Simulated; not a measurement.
Born–Oppenheimer molecular dynamics of AlFH₇N (10 atoms, charge 0, multiplicity 1). It starts at the highest image of a converged band, a first-order saddle point between two minima.

Theory: RKS PBE0/cc-pVDZ.

- ensemble: NVE (velocity Verlet)
- time step: 0.5 fs
- steps asked: 200
- starting velocities drawn for: 100 K
- seed: 9533

Frames 2.5 fs apart, positions in Å, forces in eV/Å.

Velocities at 20.0 fs (Å/ps):

```
Al 0.05 1.14 0.00
H 3.04 -15.28 -4.63
H 1.22 -0.45 -0.26
H 8.47 -5.63 14.14
H 0.37 6.51 1.92
N -1.14 1.85 -1.53
H -5.77 -22.20 -6.24
F 0.31 -1.56 1.42
H 5.02 -0.58 -7.91
H -3.67 10.85 -2.49
```

```xyz
10
Properties=species:S:1:pos:R:3:forces:R:3 time_fs=20.0 energy_less_start_eV=0.019 T=82
Al -0.423 -0.043 -1.024 0.45 0.14 -0.13
H -0.383 -1.903 -0.301 -0.12 0.06 -0.19
H 0.615 -0.339 -2.198 -0.01 0.01 0.10
H -1.972 -0.041 -1.167 -0.50 -0.05 -0.03
H 0.550 0.009 1.276 0.03 -0.04 -0.16
N 0.198 1.050 0.388 -0.19 0.79 0.03
H 0.029 -1.584 0.305 -0.01 -0.14 0.06
F 0.842 -0.936 1.557 0.25 -0.31 0.58
H 1.098 1.516 0.233 -0.22 -0.04 -0.04
H -0.450 1.768 0.754 0.31 -0.43 -0.22
10
Properties=species:S:1:pos:R:3:forces:R:3 time_fs=22.5 energy_less_start_eV=0.013 T=88
Al -0.422 -0.040 -1.024 0.52 0.07 -0.04
H -0.381 -1.941 -0.321 -0.19 -0.01 -0.28
H 0.618 -0.339 -2.196 -0.02 0.01 0.10
H -1.968 -0.057 -1.133 -0.58 -0.05 -0.07
H 0.552 0.020 1.276 0.09 -0.41 -0.08
N 0.194 1.057 0.384 0.09 0.68 -0.05
H 0.017 -1.642 0.294 0.09 0.01 0.16
F 0.843 -0.940 1.561 0.10 0.11 0.40
H 1.101 1.512 0.213 -0.34 -0.06 0.03
H -0.447 1.780 0.740 0.25 -0.35 -0.15
10
Properties=species:S:1:pos:R:3:forces:R:3 time_fs=25.0 energy_less_start_eV=-0.008 T=107
Al -0.421 -0.037 -1.024 0.05 0.05 0.08
H -0.388 -1.978 -0.354 0.07 0.14 0.14
H 0.619 -0.340 -2.188 0.00 0.00 0.04
H -1.996 -0.075 -1.103 -0.17 -0.05 -0.07
H 0.560 0.008 1.272 0.07 -0.41 -0.01
N 0.192 1.066 0.380 0.32 -0.46 -0.45
H 0.007 -1.700 0.289 -0.14 -0.07 -0.25
F 0.844 -0.944 1.567 0.05 0.15 0.28
H 1.087 1.507 0.194 0.19 0.21 -0.03
H -0.433 1.776 0.719 -0.46 0.44 0.27
10
Properties=species:S:1:pos:R:3:forces:R:3 time_fs=27.5 energy_less_start_eV=-0.021 T=120
Al -0.419 -0.034 -1.024 -0.50 0.14 0.19
H -0.392 -2.008 -0.382 0.04 0.05 0.13
H 0.621 -0.340 -2.177 0.04 -0.04 -0.03
H -2.034 -0.097 -1.077 0.34 -0.04 -0.08
H 0.571 -0.027 1.267 -0.01 -0.03 0.02
N 0.190 1.074 0.374 0.00 -0.26 -0.46
H -0.009 -1.761 0.271 -0.11 0.00 -0.24
F 0.846 -0.947 1.573 0.15 -0.21 0.32
H 1.082 1.513 0.173 0.24 0.26 0.00
H -0.441 1.791 0.712 -0.18 0.13 0.14
10
Properties=species:S:1:pos:R:3:forces:R:3 time_fs=30.0 energy_less_start_eV=-0.005 T=105
Al -0.418 -0.030 -1.024 -0.75 0.22 0.24
H -0.395 -2.037 -0.404 -0.22 -0.17 -0.32
H 0.624 -0.343 -2.169 0.05 -0.06 -0.07
H -2.053 -0.121 -1.056 0.58 -0.03 -0.10
H 0.582 -0.063 1.263 -0.12 0.49 -0.02
N 0.189 1.080 0.366 -0.09 0.64 -0.35
H -0.030 -1.822 0.242 0.16 0.19 0.21
F 0.848 -0.952 1.581 0.28 -0.70 0.43
H 1.088 1.533 0.153 -0.31 -0.01 0.15
H -0.459 1.812 0.712 0.44 -0.56 -0.18
10
Properties=species:S:1:pos:R:3:forces:R:3 time_fs=32.5 energy_less_start_eV=-0.029 T=128
Al -0.419 -0.026 -1.023 -0.58 0.15 0.20
H -0.409 -2.073 -0.441 -0.03 -0.07 0.02
H 0.630 -0.349 -2.164 0.01 -0.04 -0.04
H -2.039 -0.147 -1.041 0.44 -0.01 -0.11
H 0.587 -0.073 1.258 -0.06 0.37 0.05
N 0.187 1.089 0.357 0.24 0.23 -0.49
H -0.044 -1.873 0.221 0.01 0.10 -0.08
F 0.851 -0.958 1.590 0.17 -0.51 0.28
H 1.078 1.553 0.141 -0.25 -0.04 0.14
H -0.455 1.805 0.704 0.06 -0.18 0.04
10
Properties=species:S:1:pos:R:3:forces:R:3 time_fs=35.0 energy_less_start_eV=-0.037 T=136
Al -0.421 -0.022 -1.022 -0.06 0.04 0.08
H -0.424 -2.113 -0.477 0.15 0.04 0.32
H 0.637 -0.358 -2.161 -0.06 0.00 0.03
H -2.001 -0.173 -1.033 -0.02 -0.01 -0.11
H 0.588 -0.063 1.257 0.12 -0.24 0.23
N 0.186 1.099 0.345 0.28 -0.63 -0.53
H -0.057 -1.917 0.195 -0.13 0.02 -0.32
F 0.854 -0.966 1.600 -0.09 0.19 -0.06
H 1.056 1.573 0.136 0.34 0.19 -0.01
H -0.450 1.790 0.699 -0.54 0.42 0.38
10
Properties=species:S:1:pos:R:3:forces:R:3 time_fs=37.5 energy_less_start_eV=-0.040 T=139
Al -0.423 -0.017 -1.020 0.47 0.02 -0.03
H -0.434 -2.153 -0.498 -0.11 -0.10 -0.17
H 0.640 -0.367 -2.157 -0.09 0.02 0.06
H -1.964 -0.201 -1.031 -0.51 -0.05 -0.10
H 0.596 -0.066 1.268 0.19 -0.46 0.24
N 0.186 1.107 0.332 -0.14 0.06 -0.08
H -0.076 -1.960 0.155 0.15 0.13 0.20
F 0.858 -0.973 1.609 -0.18 0.46 -0.18
H 1.051 1.602 0.132 0.18 0.09 0.01
H -0.470 1.792 0.714 0.04 -0.18 0.05
10
Properties=species:S:1:pos:R:3:forces:R:3 time_fs=40.0 energy_less_start_eV=-0.040 T=138
Al -0.424 -0.013 -1.019 0.56 0.04 -0.09
H -0.448 -2.197 -0.525 -0.06 -0.06 -0.09
H 0.638 -0.375 -2.149 -0.06 0.01 0.04
H -1.956 -0.231 -1.035 -0.59 -0.04 -0.07
H 0.615 -0.092 1.293 0.03 0.08 -0.01
N 0.186 1.115 0.318 -0.08 0.75 0.16
H -0.087 -1.996 0.123 0.12 0.06 0.15
F 0.860 -0.979 1.618 -0.02 -0.09 0.04
H 1.055 1.635 0.129 -0.36 -0.22 0.10
H -0.489 1.785 0.731 0.47 -0.53 -0.23
10
Properties=species:S:1:pos:R:3:forces:R:3 time_fs=42.5 energy_less_start_eV=-0.048 T=146
Al -0.424 -0.008 -1.018 0.12 -0.04 -0.10
H -0.465 -2.244 -0.556 0.19 0.11 0.35
H 0.633 -0.383 -2.139 0.00 0.00 -0.03
H -1.981 -0.263 -1.043 -0.16 0.05 -0.03
H 0.635 -0.114 1.317 -0.13 0.66 -0.28
N 0.185 1.125 0.304 0.19 0.03 -0.08
H -0.093 -2.028 0.098 -0.12 -0.11 -0.26
F 0.863 -0.985 1.628 0.14 -0.69 0.26
H 1.041 1.658 0.130 -0.11 -0.10 0.02
H -0.485 1.752 0.739 -0.11 0.08 0.14
10
Properties=species:S:1:pos:R:3:forces:R:3 time_fs=45.0 energy_less_start_eV=-0.036 T=135
Al -0.424 -0.004 -1.016 -0.39 -0.20 -0.14
H -0.473 -2.286 -0.571 -0.04 -0.01 -0.07
H 0.627 -0.390 -2.131 0.05 0.00 -0.08
H -2.014 -0.292 -1.053 0.33 0.16 0.02
H 0.649 -0.103 1.326 0.01 -0.02 -0.12
N 0.186 1.136 0.291 -0.05 -0.60 -0.03
H -0.103 -2.066 0.062 0.12 0.01 0.19
F 0.866 -0.993 1.638 -0.05 0.04 0.00
H 1.023 1.675 0.133 0.41 0.23 -0.10
H -0.487 1.722 0.754 -0.41 0.39 0.35
10
Properties=species:S:1:pos:R:3:forces:R:3 time_fs=47.5 energy_less_start_eV=-0.013 T=113
Al -0.425 0.001 -1.016 -0.60 -0.32 -0.25
H -0.483 -2.329 -0.588 -0.08 -0.02 -0.14
H 0.625 -0.398 -2.128 0.06 0.01 -0.08
H -2.030 -0.312 -1.063 0.55 0.22 0.06
H 0.664 -0.092 1.329 0.13 -0.66 0.04
N 0.185 1.145 0.277 -0.36 0.19 0.58
H -0.107 -2.103 0.036 0.17 0.03 0.27
F 0.869 -1.001 1.648 -0.21 0.72 -0.26
H 1.024 1.704 0.131 0.00 0.01 -0.03
H -0.507 1.711 0.785 0.35 -0.16 -0.19
```

Of the whole run (100 fs, mean temperature of the second half 68 K): The conserved energy stayed within 0.049 meV per atom of its start (net change 0.029 meV per atom), so the integration is sound. A run of 0.1 ps of so small a system gives no equilibrium averages. The orbitals stay closed-shell, which can raise the energy where a bond breaks towards radicals; this wasn't checked here.

Time of the run: 4.4 min on 2 threads of Arm Neoverse V2, with other jobs on the host, peak memory 0.14 GiB.
